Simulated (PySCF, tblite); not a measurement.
# CH₈NO+, a complex of two parts: infrared bands, interaction energy, NMR shifts and core binding energies, part 2 of 3

tblite 0.8.0 and PySCF 2.14.0. Atoms count from 0, parts from 1. Earlier steps stand in the parts before.

## 5. Nuclear shieldings: PBE0/pcSseg-1

The job: settings as JSON, then the geometry in Å.

```
{"job": {"kind": "nmr", "xc": "PBE0", "basis": "pcSseg-1"}, "charge": 1, "multiplicity": 1, "parts": [{"atoms": "0-7", "charge": 1, "multiplicity": 1}, {"atoms": "8-10", "charge": 0, "multiplicity": 1}]}
C     -0.799407     0.554380     0.414310
N      0.087546    -0.180861    -0.514047
H     -0.296967     1.433553     0.811679
H     -1.082995    -0.092359     1.241069
H     -1.698575     0.869598    -0.108926
H      0.934388    -0.495762    -0.030259
H      0.365244     0.417394    -1.298486
H     -0.413897    -1.033734    -0.904373
O     -1.175030    -2.322756    -1.496721
H     -1.239174    -3.185008    -1.076652
H     -1.677329    -2.370632    -2.314804
```

With the program's defaults for keys left out, this is: GIAO PBE0/pcSseg-1 NMR shielding, non-relativistic, gas phase.

Log:

```text
coarse grid: 8200 points
cycle   1  E = -172.3663843011  dE =  2.952e-01  |g| = 5.927e-01  |ddm| = 2.420e+00
cycle   2  E = -172.3224213307  dE =  4.396e-02  |g| = 7.888e-01  |ddm| = 7.840e-01
cycle   3  E = -172.4292852047  dE = -1.069e-01  |g| = 3.700e-02  |ddm| = 4.585e-01
cycle   4  E = -172.4295123454  dE = -2.271e-04  |g| = 1.289e-02  |ddm| = 2.834e-02
cycle   5  E = -172.4295464261  dE = -3.408e-05  |g| = 3.976e-03  |ddm| = 9.576e-03
cycle   6  E = -172.4295498786  dE = -3.453e-06  |g| = 5.836e-04  |ddm| = 2.586e-03
final grid: 76384 points
cycle   7  E = -172.4503616496  dE = -2.737e-05  |g| = 7.350e-03  |ddm| = 1.413e-02
cycle   8  E = -172.4503568820  dE =  4.768e-06  |g| = 8.962e-03  |ddm| = 9.122e-03
cycle   9  E = -172.4503732129  dE = -1.633e-05  |g| = 6.481e-04  |ddm| = 4.935e-03
cycle  10  E = -172.4503732914  dE = -7.846e-08  |g| = 1.587e-04  |ddm| = 4.309e-04
cycle  11  E = -172.4503732959  dE = -4.493e-09  |g| = 3.154e-05  |ddm| = 9.179e-05
cycle  12  E = -172.4503732960  dE = -1.376e-10  |g| = 1.456e-05  |ddm| = 2.176e-05
converged SCF energy = -172.4503732960

GIAO shielding tensors (ppm)
atom      isotropic    diamagn.    paramagn.     s11        s22        s33       span
  0 C      157.627     246.547     -88.920    141.617    142.361    188.903     47.286
  1 N      220.451     318.816     -98.365    215.982    221.692    223.679      7.696
  2 H       28.363      28.184       0.179     24.015     25.976     35.097     11.083
  3 H       28.470      28.467       0.003     24.333     26.363     34.715     10.382
  4 H       28.459      27.899       0.559     24.318     26.372     34.686     10.368
  5 H       27.591      30.230      -2.639     21.270     23.814     37.688     16.418
  6 H       27.600      29.245      -1.645     21.284     23.820     37.695     16.411
  7 H       19.593      23.862      -4.269      6.563      9.129     43.087     36.525
  8 O      324.483     387.398     -62.915    286.974    335.923    350.550     63.576
  9 H       28.833      27.794       1.038     20.839     22.749     42.909     22.070
 10 H       28.820      27.541       1.279     20.838     22.664     42.957     22.119

== part 1 alone, relaxed ==
coarse grid: 5872 points
cycle   1  E = -96.0608148842  dE =  2.998e-01  |g| = 2.134e-01  |ddm| = 2.079e+00
cycle   2  E = -96.0666671154  dE = -5.852e-03  |g| = 2.002e-01  |ddm| = 3.844e-01
cycle   3  E = -96.0747988466  dE = -8.132e-03  |g| = 3.890e-02  |ddm| = 1.199e-01
cycle   4  E = -96.0750660017  dE = -2.672e-04  |g| = 5.461e-03  |ddm| = 2.093e-02
cycle   5  E = -96.0750713597  dE = -5.358e-06  |g| = 2.530e-03  |ddm| = 4.962e-03
final grid: 54432 points
cycle   6  E = -96.0821202340  dE = -1.758e-05  |g| = 4.247e-03  |ddm| = 1.037e-02
cycle   7  E = -96.0821192429  dE =  9.911e-07  |g| = 4.876e-03  |ddm| = 4.801e-03
cycle   8  E = -96.0821241809  dE = -4.938e-06  |g| = 3.034e-04  |ddm| = 2.547e-03
cycle   9  E = -96.0821241975  dE = -1.661e-08  |g| = 1.176e-04  |ddm| = 2.263e-04
cycle  10  E = -96.0821242004  dE = -2.879e-09  |g| = 1.847e-05  |ddm| = 6.979e-05
cycle  11  E = -96.0821242005  dE = -7.284e-11  |g| = 5.617e-07  |ddm| = 1.081e-05
converged SCF energy = -96.0821242005

GIAO shielding tensors (ppm)
atom      isotropic    diamagn.    paramagn.     s11        s22        s33       span
  0 C      155.182     247.561     -92.379    138.071    138.093    189.382     51.310
  1 N      221.177     316.940     -95.762    220.835    221.342    221.355      0.520
  2 H       28.057      27.993       0.064     23.967     25.765     34.439     10.473
  3 H       28.059      27.997       0.062     23.968     25.768     34.441     10.472
  4 H       28.058      27.995       0.063     23.966     25.767     34.441     10.476
  5 H       26.563      27.693      -1.130     19.986     22.657     37.048     17.062
  6 H       26.567      27.699      -1.132     19.989     22.661     37.051     17.061
  7 H       26.564      27.696      -1.132     19.986     22.659     37.048     17.062

== part 2 alone, relaxed ==
coarse grid: 2328 points
cycle   1  E = -76.2434222125  dE = -2.833e-03  |g| = 6.485e-01  |ddm| = 1.204e+00
cycle   2  E = -76.1930678993  dE =  5.035e-02  |g| = 8.513e-01  |ddm| = 7.416e-01
cycle   3  E = -76.3169842750  dE = -1.239e-01  |g| = 2.341e-02  |ddm| = 4.312e-01
cycle   4  E = -76.3170738178  dE = -8.954e-05  |g| = 2.852e-03  |ddm| = 1.038e-02
cycle   5  E = -76.3170749762  dE = -1.158e-06  |g| = 3.159e-04  |ddm| = 1.258e-03
final grid: 21952 points
cycle   6  E = -76.3318731552  dE = -7.151e-06  |g| = 2.966e-03  |ddm| = 6.093e-03
cycle   7  E = -76.3318722205  dE =  9.346e-07  |g| = 3.765e-03  |ddm| = 3.075e-03
cycle   8  E = -76.3318744889  dE = -2.268e-06  |g| = 9.242e-05  |ddm| = 1.756e-03
cycle   9  E = -76.3318744904  dE = -1.554e-09  |g| = 5.266e-06  |ddm| = 5.409e-05
cycle  10  E = -76.3318744904  dE = -6.224e-12  |g| = 7.082e-07  |ddm| = 3.891e-06
converged SCF energy = -76.3318744904

GIAO shielding tensors (ppm)
atom      isotropic    diamagn.    paramagn.     s11        s22        s33       span
  0 O      336.088     384.128     -48.041    311.412    340.232    356.618     45.206
  1 H       30.860      30.793       0.067     23.646     25.079     43.856     20.210
  2 H       30.860      30.793       0.067     23.646     25.079     43.856     20.210
```

Wall time 12 s (1 thread of Arm Neoverse N1, shared host); peak memory 0.44 GiB.

Shifts follow as δ = σ(reference) − σ, with reference shieldings (ppm) from runs at the same level and on the same kind of geometry: ¹H TMS 31.72, ¹³C TMS 186.9, ¹⁵N NH3 267.7, ¹⁷O H2O 336.1. The references are single molecules in the gas phase, so shifts against H2O, NH3, PH3, H3PO4 or CFCl3 are not on the usual liquid scales and can be off by tens of ppm. Atoms listed in one row are averaged.

```csv
atoms,environment,σ (ppm),δ (ppm)
C0,"carbon bonded to N, 3 H",157.6,29.3
H7,hydrogen on a nitrogen bonded to C,19.59,12.12
"H5, H6",hydrogen on a nitrogen bonded to C,27.60,4.12
H2,hydrogen on a carbon bonded to N,28.36,3.35
H4,hydrogen on a carbon bonded to N,28.46,3.26
H3,hydrogen on a carbon bonded to N,28.47,3.25
H10,hydrogen on an oxygen,28.82,2.90
H9,hydrogen on an oxygen,28.83,2.88
N1,"nitrogen bonded to C, 3 H",220.5,47.3
O8,oxygen bonded to 2 H,324.5,11.6
```

Charges from the same density, by scheme (e):

```csv
atoms,Mulliken,IAO,Hirshfeld,ESP fit
C0,-0.18,-0.33,-0.01,0.02
N1,-0.28,-0.33,0.00,-0.29
O8,-0.45,-0.67,-0.22,-1.07
```

Mayer bond orders: C0–N1 0.92.

Against the parts alone, each relaxed by itself:

```csv
atom,σ alone (ppm),σ in the cluster,shift on binding (ppm)
O8,336.09,324.48,+11.61
C0,155.18,157.63,-2.45
H5,26.56,27.59,-1.03
N1,221.18,220.45,+0.73
H3,28.06,28.47,-0.41
H7,26.56,19.59,+6.97
H10,30.86,28.82,+2.04
H9,30.86,28.83,+2.03
H6,26.57,27.60,-1.03
```

## 6. X-ray photoelectron lines: SCAN, X2C

Same as in step 5 but for these lines:

```diff
@@ -1,2 +1,2 @@
-{"job": {"kind": "nmr", "xc": "PBE0", "basis": "pcSseg-1"}, "charge": 1, "multiplicity": 1, "parts": [{"atoms": "0-7", "charge": 1, "multiplicity": 1}, {"atoms": "8-10", "charge": 0, "multiplicity": 1}]}
+{"job": {"kind": "xps", "holes": 2}, "charge": 1, "multiplicity": 1, "parts": [{"atoms": "0-7", "charge": 1, "multiplicity": 1}, {"atoms": "8-10", "charge": 0, "multiplicity": 1}]}
 C     -0.799407     0.554380     0.414310
```

Level: delta-SCF UKS SCAN, pcX-2 on the ionised atom, pcseg-1 elsewhere, spin-free X2C.

Log:

```text
ground state, core basis on atom 1 (N), 113 functions
  cycle   1  E = -172.60981384  |g| = 5.88e-01
  cycle   2  E = -172.52571279  |g| = 8.95e-01
  cycle   3  E = -172.67412460  |g| = 6.28e-02
  cycle   4  E = -172.67478328  |g| = 2.69e-02
  cycle   5  E = -172.67494466  |g| = 6.10e-03
  cycle   6  E = -172.67495249  |g| = 1.85e-03
  cycle   7  E = -172.67495301  |g| = 6.91e-04
  cycle   8  E = -172.67495297  |g| = 4.61e-05
  E(ground) = -172.68062871 Eh
hole in N 1s of atom 1
  cycle   1  E = -156.79324811  |g| = 1.85e+00
  cycle   2  E = -156.24167220  |g| = 2.01e+00
  cycle   3  E = -157.40870828  |g| = 4.03e-01
  cycle   4  E = -157.44449061  |g| = 2.22e-01
  cycle   5  E = -157.46143504  |g| = 4.28e-02
  cycle   6  E = -157.46207784  |g| = 7.38e-03
  cycle   7  E = -157.46210046  |g| = 3.26e-03
  cycle   8  E = -157.46210588  |g| = 1.13e-03
  cycle   9  E = -157.46210757  |g| = 3.09e-04
  E(ion) = -157.46677220 Eh   <S^2> = 0.7645   hole on atom = 1.000   binding energy = 413.990 eV
ground state, core basis on atom 8 (O), 113 functions
  cycle   1  E = -172.69083106  |g| = 9.35e-02
  cycle   2  E = -172.69068744  |g| = 3.84e-02
  cycle   3  E = -172.69060508  |g| = 4.47e-02
  cycle   4  E = -172.69093550  |g| = 1.34e-03
  cycle   5  E = -172.69093483  |g| = 2.74e-04
  E(ground) = -172.69642726 Eh
hole in O 1s of atom 8
  cycle   1  E = -151.88616828  |g| = 2.21e+00
  cycle   2  E = -151.73150925  |g| = 2.00e+00
  cycle   3  E = -152.64224791  |g| = 2.92e-01
  cycle   4  E = -152.65915958  |g| = 5.78e-02
  cycle   5  E = -152.65993625  |g| = 3.84e-02
  cycle   6  E = -152.66056239  |g| = 4.16e-03
  cycle   7  E = -152.66056931  |g| = 1.63e-03
  cycle   8  E = -152.66056988  |g| = 8.68e-04
  cycle   9  E = -152.66057029  |g| = 1.39e-04
  E(ion) = -152.66756691 Eh   <S^2> = 0.7608   hole on atom = 1.000   binding energy = 545.013 eV

== part 1 alone, relaxed ==
ground state, core basis on atom 1 (N), 89 functions
  cycle   1  E = -96.20097380  |g| = 2.25e-01
  cycle   2  E = -96.20460497  |g| = 2.02e-01
  cycle   3  E = -96.21488825  |g| = 5.16e-02
  cycle   4  E = -96.21537893  |g| = 1.28e-02
  cycle   5  E = -96.21540359  |g| = 5.82e-03
  cycle   6  E = -96.21541148  |g| = 2.66e-04
  E(ground) = -96.21712813 Eh
hole in N 1s of atom 1
  cycle   1  E = -80.27681348  |g| = 1.85e+00
  cycle   2  E = -79.85579177  |g| = 1.93e+00
  cycle   3  E = -80.90533213  |g| = 3.24e-01
  cycle   4  E = -80.93570480  |g| = 3.56e-02
  cycle   5  E = -80.93609511  |g| = 1.63e-02
  cycle   6  E = -80.93620530  |g| = 6.52e-03
  cycle   7  E = -80.93622677  |g| = 1.43e-03
  cycle   8  E = -80.93622845  |g| = 4.05e-04
  E(ion) = -80.93713747 Eh   <S^2> = 0.7646   hole on atom = 1.000   binding energy = 415.790 eV

== part 2 alone, relaxed ==
ground state, core basis on atom 0 (O), 55 functions
  cycle   1  E = -76.38039694  |g| = 7.63e-01
  cycle   2  E = -76.18977634  |g| = 1.30e+00
  cycle   3  E = -76.47889653  |g| = 5.11e-02
  cycle   4  E = -76.47919050  |g| = 1.11e-02
  cycle   5  E = -76.47920489  |g| = 2.41e-03
  cycle   6  E = -76.47920596  |g| = 4.22e-05
  E(ground) = -76.47766350 Eh
hole in O 1s of atom 0
  cycle   1  E = -55.87931393  |g| = 2.20e+00
  cycle   2  E = -55.72455485  |g| = 1.99e+00
  cycle   3  E = -56.62717141  |g| = 2.80e-01
  cycle   4  E = -56.64290869  |g| = 1.85e-02
  cycle   5  E = -56.64299035  |g| = 6.58e-03
  cycle   6  E = -56.64300509  |g| = 1.46e-03
  cycle   7  E = -56.64300667  |g| = 3.21e-04
  E(ion) = -56.64303719 Eh   <S^2> = 0.7610   hole on atom = 1.000   binding energy = 539.728 eV
```

Run time: 20 s. Hardware: 1 thread of Arm Neoverse N1, shared host; peak memory 0.44 GiB.

The holes in one table. −ε is the ground-state orbital energy:

```csv
hole,stands for,environment,ΔSCF (eV),−ε (eV),⟨S²⟩
N1s on N1,N1,"nitrogen bonded to C, 3 H",413.99,394.0,0.765
O1s on O8,O8,oxygen bonded to 2 H,545.01,522.1,0.761
```

What binding changes (parts relaxed alone, same level, their own basis):

```csv
hole,alone (eV),in the cluster,change (eV)
N1s on N1,415.79,413.99,-1.80
O1s on O8,539.73,545.01,+5.29
```

## 7. Interaction energy: BLYP-D3(BJ)/def2-TZVPD

Same as in step 6 but for these lines:

```diff
@@ -1,2 +1,2 @@
-{"job": {"kind": "xps", "holes": 2}, "charge": 1, "multiplicity": 1, "parts": [{"atoms": "0-7", "charge": 1, "multiplicity": 1}, {"atoms": "8-10", "charge": 0, "multiplicity": 1}]}
+{"job": {"kind": "inter", "xc": "BLYP", "basis": "def2-TZVPD", "disp": "d3bj"}, "charge": 1, "multiplicity": 1, "parts": [{"atoms": "0-7", "charge": 1, "multiplicity": 1}, {"atoms": "8-10", "charge": 0, "multiplicity": 1}]}
 C     -0.799407     0.554380     0.414310
```

Method: BLYP-D3(BJ)/def2-TZVPD interaction energy, counterpoise and uncorrected, gas phase.

Log:

```text
part 1, own basis, geometry of the cluster
coarse grid: 5872 points
cycle   1  E = -96.1882283627  dE =  2.323e-01  |g| = 2.766e-01  |ddm| = 1.754e+00
cycle   2  E = -96.1820958911  dE =  6.132e-03  |g| = 3.180e-01  |ddm| = 7.014e-01
cycle   3  E = -96.2078416935  dE = -2.575e-02  |g| = 5.310e-02  |ddm| = 2.389e-01
cycle   4  E = -96.2084792249  dE = -6.375e-04  |g| = 8.178e-03  |ddm| = 4.868e-02
cycle   5  E = -96.2084881204  dE = -8.895e-06  |g| = 5.282e-03  |ddm| = 1.116e-02
cycle   6  E = -96.2084938214  dE = -5.701e-06  |g| = 2.702e-04  |ddm| = 3.036e-03
final grid: 54432 points
cycle   7  E = -96.1993112855  dE = -4.788e-05  |g| = 9.250e-03  |ddm| = 7.900e-02
cycle   8  E = -96.1992858860  dE =  2.540e-05  |g| = 1.421e-02  |ddm| = 1.472e-02
cycle   9  E = -96.1993296895  dE = -4.380e-05  |g| = 1.008e-03  |ddm| = 9.233e-03
cycle  10  E = -96.1993298688  dE = -1.793e-07  |g| = 3.724e-04  |ddm| = 7.135e-04
cycle  11  E = -96.1993298974  dE = -2.865e-08  |g| = 4.221e-05  |ddm| = 2.234e-04
cycle  12  E = -96.1993298978  dE = -3.765e-10  |g| = 3.784e-06  |ddm| = 5.347e-05
converged SCF energy = -96.1993298978

part 2, own basis, geometry of the cluster
coarse grid: 2328 points
cycle   1  E = -76.3299723072  dE =  7.302e-02  |g| = 8.313e-01  |ddm| = 9.231e-01
cycle   2  E = -75.6897044664  dE =  6.403e-01  |g| = 1.945e+00  |ddm| = 1.132e+00
cycle   3  E = -76.4500126687  dE = -7.603e-01  |g| = 7.678e-02  |ddm| = 8.509e-01
cycle   4  E = -76.4514497185  dE = -1.437e-03  |g| = 1.503e-02  |ddm| = 5.787e-02
cycle   5  E = -76.4514872218  dE = -3.750e-05  |g| = 3.583e-03  |ddm| = 5.765e-03
cycle   6  E = -76.4514898039  dE = -2.582e-06  |g| = 1.719e-04  |ddm| = 1.844e-03
final grid: 21952 points
cycle   7  E = -76.4496635079  dE = -2.349e-05  |g| = 3.169e-03  |ddm| = 1.267e-02
cycle   8  E = -76.4496589782  dE =  4.530e-06  |g| = 6.057e-03  |ddm| = 3.624e-03
cycle   9  E = -76.4496651448  dE = -6.167e-06  |g| = 4.379e-04  |ddm| = 2.578e-03
cycle  10  E = -76.4496651743  dE = -2.949e-08  |g| = 3.212e-05  |ddm| = 1.900e-04
cycle  11  E = -76.4496651745  dE = -2.206e-10  |g| = 3.983e-06  |ddm| = 1.883e-05
converged SCF energy = -76.4496651745

part 1, own basis, relaxed alone
coarse grid: 5872 points
cycle   1  E = -96.1893385043  dE =  2.373e-01  |g| = 2.745e-01  |ddm| = 1.759e+00
cycle   2  E = -96.1836467299  dE =  5.692e-03  |g| = 3.129e-01  |ddm| = 6.959e-01
cycle   3  E = -96.2085328309  dE = -2.489e-02  |g| = 5.373e-02  |ddm| = 2.348e-01
cycle   4  E = -96.2091884941  dE = -6.557e-04  |g| = 8.014e-03  |ddm| = 4.880e-02
cycle   5  E = -96.2091971456  dE = -8.652e-06  |g| = 5.075e-03  |ddm| = 1.100e-02
cycle   6  E = -96.2092023987  dE = -5.253e-06  |g| = 2.645e-04  |ddm| = 2.877e-03
final grid: 54432 points
cycle   7  E = -96.2002575225  dE = -4.615e-05  |g| = 9.583e-03  |ddm| = 9.671e-02
cycle   8  E = -96.2002310880  dE =  2.643e-05  |g| = 1.461e-02  |ddm| = 1.480e-02
cycle   9  E = -96.2002771183  dE = -4.603e-05  |g| = 1.002e-03  |ddm| = 9.447e-03
cycle  10  E = -96.2002772982  dE = -1.800e-07  |g| = 3.704e-04  |ddm| = 7.334e-04
cycle  11  E = -96.2002773267  dE = -2.850e-08  |g| = 4.202e-05  |ddm| = 2.232e-04
cycle  12  E = -96.2002773271  dE = -3.693e-10  |g| = 2.746e-06  |ddm| = 5.318e-05
converged SCF energy = -96.2002773271

part 2, own basis, relaxed alone
coarse grid: 2328 points
cycle   1  E = -76.3299903687  dE =  7.503e-02  |g| = 8.317e-01  |ddm| = 9.233e-01
cycle   2  E = -75.6926452343  dE =  6.373e-01  |g| = 1.942e+00  |ddm| = 1.130e+00
cycle   3  E = -76.4499903289  dE = -7.573e-01  |g| = 7.683e-02  |ddm| = 8.486e-01
cycle   4  E = -76.4514285382  dE = -1.438e-03  |g| = 1.498e-02  |ddm| = 5.768e-02
cycle   5  E = -76.4514657339  dE = -3.720e-05  |g| = 3.571e-03  |ddm| = 5.738e-03
cycle   6  E = -76.4514682931  dE = -2.559e-06  |g| = 1.726e-04  |ddm| = 1.829e-03
final grid: 21952 points
cycle   7  E = -76.4495570325  dE = -2.495e-05  |g| = 2.565e-03  |ddm| = 1.406e-02
cycle   8  E = -76.4495546633  dE =  2.369e-06  |g| = 4.511e-03  |ddm| = 2.667e-03
cycle   9  E = -76.4495580347  dE = -3.371e-06  |g| = 5.511e-04  |ddm| = 1.999e-03
cycle  10  E = -76.4495580836  dE = -4.886e-08  |g| = 3.295e-05  |ddm| = 2.349e-04
cycle  11  E = -76.4495580838  dE = -2.414e-10  |g| = 3.884e-06  |ddm| = 2.002e-05
converged SCF energy = -76.4495580838

cluster
final grid: 76384 points
cycle   1  E = -172.6752969271  dE = -2.369e-02  |g| = 8.042e-02  |ddm| = 9.143e-01
cycle   2  E = -172.6756333614  dE = -3.364e-04  |g| = 8.617e-02  |ddm| = 1.524e-01
cycle   3  E = -172.6768589152  dE = -1.226e-03  |g| = 3.562e-02  |ddm| = 7.333e-02
cycle   4  E = -172.6770720117  dE = -2.131e-04  |g| = 3.007e-03  |ddm| = 1.846e-02
cycle   5  E = -172.6770732171  dE = -1.205e-06  |g| = 1.725e-03  |ddm| = 3.242e-03
cycle   6  E = -172.6770738011  dE = -5.840e-07  |g| = 2.384e-04  |ddm| = 1.086e-03
cycle   7  E = -172.6770738117  dE = -1.056e-08  |g| = 7.049e-05  |ddm| = 2.422e-04
cycle   8  E = -172.6770738127  dE = -1.021e-09  |g| = 2.656e-05  |ddm| = 6.574e-05
cycle   9  E = -172.6770738129  dE = -1.662e-10  |g| = 2.365e-06  |ddm| = 2.061e-05
converged SCF energy = -172.6770738129

part 1 in the basis of the cluster
final grid: 76384 points
cycle   1  E = -96.1993890753  dE = -6.219e-05  |g| = 2.475e-04  |ddm| = 3.378e-01
cycle   2  E = -96.1993890795  dE = -4.235e-09  |g| = 8.323e-05  |ddm| = 1.138e-03
cycle   3  E = -96.1993890795  dE = -3.641e-11  |g| = 8.450e-05  |ddm| = 1.107e-04
cycle   4  E = -96.1993890810  dE = -1.489e-09  |g| = 1.285e-05  |ddm| = 4.536e-05
cycle   5  E = -96.1993890810  dE = -2.720e-11  |g| = 4.250e-06  |ddm| = 1.057e-05
converged SCF energy = -96.1993890810

part 2 in the basis of the cluster
final grid: 76384 points
cycle   1  E = -76.4497839709  dE = -1.190e-04  |g| = 6.443e-04  |ddm| = 4.185e-01
cycle   2  E = -76.4497839344  dE =  3.655e-08  |g| = 8.842e-04  |ddm| = 3.578e-03
cycle   3  E = -76.4497840613  dE = -1.269e-07  |g| = 2.633e-04  |ddm| = 6.535e-04
cycle   4  E = -76.4497840727  dE = -1.143e-08  |g| = 2.603e-05  |ddm| = 1.593e-04
cycle   5  E = -76.4497840728  dE = -1.198e-10  |g| = 1.701e-06  |ddm| = 1.961e-05
converged SCF energy = -76.4497840728

Interaction energy (kcal/mol)
  counterpoise      -18.961
  uncorrected       -19.075
  dispersion part    -1.453
  deformation         0.528
  binding           -18.434

Decomposition of the uncorrected value (kcal/mol)
  electrostatic     -23.882
  Pauli              22.240
  orbital           -15.979
  dispersion         -1.453

Charge of each part in the cluster: 0.928 0.072
```

It took 29 s on 1 thread of Arm Neoverse N1, shared host; peak memory 0.52 GiB.

In short: -18.96 kcal/mol with counterpoise, basis-set superposition error 0.11.

(Continued in part 3 of 3.)
